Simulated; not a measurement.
We consider rock-salt SrTe, described by G0W0@PBE (plane waves, hard PAW, contour deformation, complete-basis limit).

Numerical settings: largest k mesh 8×8×8 (not extrapolated in the mesh).

The cell has the measured lattice: a = b = c = 6.640 Å, α = β = γ = 90.00°.

**Question.** Predict the band gap.

**Answer.** 
- band gap: 2.97 eV

Note: cell and atoms aren't relaxed at this level; the gap holds a correction of +0.16 eV to the complete basis.

Spin–orbit coupling is not included; with these elements it can move the gap by several tenths of an eV or more.

The computed numbers hold no vibrational or temperature effects.

The program is a code for electronic structure.
